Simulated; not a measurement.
This session for a rigid scan of one bond length of C3H6F, SMILES [CH2]CCF with the program, Python API holds a mistake.

The cells in order, each with its output:

```python
import dft as az
import numpy as np
```

```python
geometry = (
    az.Crystal.molecule()
    .atom("C", (-0.8676, 1.0152, -0.0157))
    .atom("C", (0.1244, 0.1353, -0.5718))
    .atom("C", (0.6221, -0.8351, 0.4596))
    .atom("F", (-0.2638, -1.6851, 0.8285))
    .atom("H", (-1.085, 2.0148, -0.5146))
    .atom("H", (-1.6513, 0.7053, 0.6786))
    .atom("H", (0.9856, 0.7396, -0.9543))
    .atom("H", (-0.268, -0.4033, -1.4131))
    .atom("H", (1.4803, -1.4156, 0.1075))
    .atom("H", (1.0063, -0.3224, 1.3984))
)
```

```python
symbols = [site.symbol for site in geometry.cartesian_sites]
start = np.array([site.position_ang for site in geometry.cartesian_sites])
axis = (start[3] - start[2]) / np.linalg.norm(start[3] - start[2])
moving = [3]
lengths, energies = [1.09, 1.18, 1.28, 1.41, 1.6, 1.92, 2.31, 2.82], []
for length in lengths:
    xyz = start.copy()
    xyz[moving] += (length - np.linalg.norm(start[3] - start[2])) * axis
    point = az.Crystal.molecule()
    for symbol, place in zip(symbols, xyz):
        point = point.atom(symbol, place.tolist())
    job = (
        point.calculation()
        .basis(gaussian="def2-SVP")  # the orbital basis, by name
        .functional("hf")
        .spin("collinear", total=1)  # two spin channels
        .charge(0.5)  # electrons removed from the neutral system
    )
    summary = job.run(threads=1).report
    energies.append(summary["free_energy_ev"])
    print(f"r = {length:6.3f} A  E = {energies[-1]:.5f} eV  <S^2> = {abs(summary['mean_field']['state']['spin_squared']):.3f}")
```

    Traceback (most recent call last):
      File "<cell 3>", line 19, in <module>
        summary = job.run(threads=1).report
                  ~~~~~~~^^^^^^^^^^^
      ...
    dft.RefusalError: invalid value for `total_charge`: a molecule in open space takes a whole number

Find the fault and give the corrected session.

The fault: a molecule's charge must be whole. The change:

```diff
--- before
+++ after
@@
         .spin("collinear", total=1)  # two spin channels
-        .charge(0.5)  # electrons removed from the neutral system
     )
```

Run as a notebook:

(earlier cells as before)

```python
symbols = [site.symbol for site in geometry.cartesian_sites]
start = np.array([site.position_ang for site in geometry.cartesian_sites])
axis = (start[3] - start[2]) / np.linalg.norm(start[3] - start[2])
moving = [3]
lengths, energies = [1.09, 1.18, 1.28, 1.41, 1.6, 1.92, 2.31, 2.82], []
for length in lengths:
    xyz = start.copy()
    xyz[moving] += (length - np.linalg.norm(start[3] - start[2])) * axis
    point = az.Crystal.molecule()
    for symbol, place in zip(symbols, xyz):
        point = point.atom(symbol, place.tolist())
    job = (
        point.calculation()
        .basis(gaussian="def2-SVP")  # the orbital basis, by name
        .functional("hf")
        .spin("collinear", total=1)  # two spin channels
    )
    summary = job.run(threads=1).report
    energies.append(summary["free_energy_ev"])
    print(f"r = {length:6.3f} A  E = {energies[-1]:.5f} eV  <S^2> = {abs(summary['mean_field']['state']['spin_squared']):.3f}")
```

    r =  1.090 A  E = -5883.29648 eV  <S^2> = 0.762
    r =  1.180 A  E = -5885.08601 eV  <S^2> = 0.762
    r =  1.280 A  E = -5885.93945 eV  <S^2> = 0.762
    r =  1.410 A  E = -5886.05803 eV  <S^2> = 0.762
    r =  1.600 A  E = -5885.32315 eV  <S^2> = 0.762
    r =  1.920 A  E = -5883.57774 eV  <S^2> = 1.060
    r =  2.310 A  E = -5882.89941 eV  <S^2> = 1.620
    r =  2.820 A  E = -5882.74066 eV  <S^2> = 1.749

```python
print("energy above the lowest point (eV):", [round(e - min(energies), 3) for e in energies])
```

    energy above the lowest point (eV): [2.762, 0.972, 0.119, 0.0, 0.735, 2.48, 3.159, 3.317]

Caveats:
- Total energies depend on the basis set; only differences at equal settings carry meaning.
- The rest of the molecule is held rigid at a force-field or estimated start geometry, and the basis set is modest; single-reference methods fail as a bond breaks.
- The species is open-shell (spin multiplicity 2).
- The expectation value of S² is noticeably off S(S+1) in at least one run, so that state is spin-contaminated.
- Hartree-Fock leaves correlation out, so bond, atomisation and ionisation energies come out well too low.
- Timing: 34 s on 1 thread of AMD EPYC 7R43 64-Core Processor (Zen 3), on a shared host, peak memory 0.25 GiB.
